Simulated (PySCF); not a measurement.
**The first ionisation energy along group 16**

Calculated with PySCF 2.14 from differences of total energies of unrestricted determinants, without spin-orbit coupling. Values in eV. The last column holds reference values (NIST; (s) semi-empirical, (t) theoretical, else measured). Unmarked ones compare directly (S terms, centres of terms, or small fine structure); those marked * lie between the lowest fine-structure levels and include a spin-orbit shift.

```csv
element,configurations,UHF,r2SCAN,SCS-MP2 (valence),SCS-MP2 (valence and next inner shell),CCSD (valence),CCSD(T) (valence),reference
"O (aug-cc-pwCVTZ, non-relativistic)",[He] 2s2 2p4 → [He] 2s2 2p3,12.029,13.721,13.458,13.463,13.381,13.432,13.608
"S (aug-cc-pwCVTZ, non-relativistic)",[Ne] 3s2 3p4 → [Ne] 3s2 3p3,9.241,10.379,10.093,10.098,10.119,10.160,10.336
"Se (aug-cc-pwCVTZ-PP with ECP10MDF, ECP)",[Ar] 3d10 4s2 4p4 → [Ar] 3d10 4s2 4p3,8.547,9.662,9.334,9.375,9.378,9.414,9.635
"Po (aug-cc-pwCVTZ-PP with ECP60MDF, ECP)",[Xe] 4f14 5d10 6s2 6p4 → [Xe] 4f14 5d10 6s2 6p3,7.270,8.260,7.985,8.079,8.042,8.076,8.418 *
```

Problem. Fill in the row of Te (aug-cc-pwCVTZ-PP with ECP28MDF, ECP) ([Kr] 4d10 5s2 5p4 → [Kr] 4d10 5s2 5p3).

Solution. UHF 7.739; r2SCAN 8.752; SCS-MP2 (valence) 8.443; SCS-MP2 (valence and next inner shell) 8.494; CCSD (valence) 8.506; CCSD(T) (valence) 8.540; reference 8.749 (eV).

For Po a determinant mixes LS terms or the coupling is close to jj, so these rows are model values.

"Valence" correlates the outer s and p shells and, in groups 3 to 12 and the f block, the outer d or f shell, open or full, or the next shell where the ion has no valence electron left; the wider scheme adds the next inner shell.
